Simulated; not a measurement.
A nudged elastic band was laid between two geometries of AlClH4O (7 atoms, charge 0, multiplicity 1).

These are results of an electronic-structure code, RKS PBE0-D4/def2-SVP, not measurements.

```yaml
movable_images: 7
climbing_image: yes
spring: 5.0 eV/Å²
optimiser: quadratic models (default)
start_path: through a guess of the saddle point
force_threshold: 0.05 eV/Å
iteration_limit: 60
end_points: relaxed
```

First end point:

```xyz
7
Properties=species:S:1:pos:R:3
Al 0.053 0.037 0.113
H 0.040 0.710 1.557
Cl 1.823 0.369 -1.034
H -1.280 -0.210 -0.724
O 0.289 -1.859 0.716
H -0.372 -2.501 0.427
H 0.491 -2.024 1.646
```

Last end point:

```xyz
7
Properties=species:S:1:pos:R:3
Al 0.072 -0.621 -0.268
H 0.358 0.278 1.853
Cl 1.782 0.483 -0.796
H -1.354 0.019 -0.454
O 0.326 -2.254 0.132
H -0.348 -2.927 0.228
H 0.207 -0.457 2.006
```

(1) Which bonds break or form, and what moves?

(2) Give the energies along the band, and the barrier.

(3) What is the geometry of the highest image?

(4) What are the harmonic wavenumbers there?

The band took 8 iterations and roughly 2.2 core-minutes.

## Answers

(1) Bonds broken: Al1–H2, O5–H7. Bonds formed: H2–H7. AlClH4O becomes AlClH2O + H2.

(2) The run converged. The highest image is number 4 of 0 to 8, 16.7 kcal/mol above the first end and 18.4 kcal/mol above the last; the last end lies 1.8 kcal/mol below the first. A vibrational analysis at the climbing image gives one clearly imaginary mode, 1201i cm⁻¹: a first-order saddle point. The orbitals stay closed-shell, which can raise the energy where a bond breaks towards radicals; this wasn't checked here.

```csv
image,path coordinate (Å),energy (kcal/mol),Al1–H2 (Å),O5–H7 (Å),H2–H7 (Å)
0,0.00,0.0,1.59,0.97,2.77
1,0.36,0.6,1.60,0.97,2.36
2,0.73,3.1,1.61,0.97,1.91
3,1.09,8.7,1.66,1.02,1.47
4,1.46,16.7,1.77,1.25,1.05
5,1.80,8.4,1.94,1.62,0.83
6,2.15,1.0,2.16,1.99,0.78
7,2.49,-1.4,2.32,2.36,0.77
8,2.84,-1.8,2.32,2.60,0.77
```

(3) 
```xyz
7
Properties=species:S:1:pos:R:3
Al 0.104 -0.266 -0.080
H 0.201 -0.045 1.675
Cl 1.835 0.488 -1.008
H -1.330 0.040 -0.658
O 0.331 -1.959 0.636
H -0.337 -2.655 0.614
H 0.238 -1.081 1.521
```

(4) 1201i, 176, 308, 438, 522, 581, 636, 724, 774, 1054, 1369, 1781, 1934, 1990, 3888 cm⁻¹.

The run took 2.2 min on 1 thread of Arm Neoverse V1, on a shared host, peak memory 0.13 GiB.
